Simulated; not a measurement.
How the smallest direct gap on the k points sampled of cubic BN moves with the method

No measured value is used here.

| level (code) | value (eV) | cell (Å³/atom) |
|---|---|---|
| LDA | (withheld) | 5.91 |
| PBE | (withheld) | 5.91 |
| PBE-D4 | 8.86 | 5.87 |
| r²SCAN-D4 | 9.62 | 5.85 |
| B3LYP (VWN-RPA form) | 10.93 | 5.91 |
| Hartree–Fock | 19.40 | 5.91 |
| G0W0@PBEsol | 11.33 | 5.91 |

Question: Fill in the missing entries.

Answer: 
- LDA, value (eV): 8.69
- PBE, value (eV): 8.83

At these levels the smallest gap is indirect and lower: LDA 4.36, PBE 4.47, PBE-D4 4.48, r²SCAN-D4 5.01, B3LYP (VWN-RPA form) 6.54, Hartree–Fock 13.72, G0W0@PBEsol 6.40 eV. Computed values are for a static lattice.  Values are at the measured cell; PBE-D4 at the level's own relaxed cell; r²SCAN-D4 at the level's own relaxed cell. Cutoffs and k meshes differ between the levels. The program's density-functional and Hartree–Fock values are scalar-relativistic unless marked +SOC, with PAW data made under PBE.
